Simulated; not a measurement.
A set of cells, compared by their volume per atom.

Cell A: NaF (zinc blende, F-43m), 2 atoms in the cell; this is a structure built by hand that this text hasn't matched to a measured one, k-point mesh 12×12×12 on the run's own vectors.
```
CELL_PARAMETERS angstrom
      0.00000     2.57642     2.57642
      2.57642     0.00000     2.57642
      2.57642     2.57642     0.00000
ATOMIC_POSITIONS crystal
  Na 0.00000 0.00000 0.00000
  F  0.25000 0.25000 0.25000
```

Cell B: NaF (P6₃/mmc), 4 atoms in the cell; this is a structure built by hand that this text hasn't matched to a measured one, k-point mesh 12×12×8 on the run's own vectors.
```
CELL_PARAMETERS angstrom
      3.94241     0.00000     0.00000
     -1.97121     3.41423     0.00000
      0.00000     0.00000     4.65609
ATOMIC_POSITIONS crystal
  Na 0.33333 0.66667 0.25000
  F  0.33333 0.66667 0.75000
  Na 0.66667 0.33333 0.75000
  F  0.66667 0.33333 0.25000
```

Cell C: NaF (rock salt, Fm-3m), 2 atoms in the cell, k-point mesh 12×12×12 on the run's own vectors.
```
NaF
1.0
    0.00000     2.35001     2.35001
    2.35001     0.00000     2.35001
    2.35001     2.35001     0.00000
Na F
1 1
Cartesian
  0.00000   0.00000   0.00000
  2.35001   2.35001   2.35001
```

Plane-wave PAW calculations with the program, its default PAW set. Each column's cells are at rest at that level. The structures are the rest points that the relaxations reached, not proven lowest. The meshes named are those of the closing points.

Values (Å³):

| system | PBE | r2SCAN (own geometry) |
|---|---|---|
| A | 17.10 | 16.22 |
| B | 15.67 | 14.74 |
| C | 12.98 | 12.12 |

With PBE the value is lowest for C and highest for A. With r2SCAN (own geometry) the value is lowest for C and highest for A.
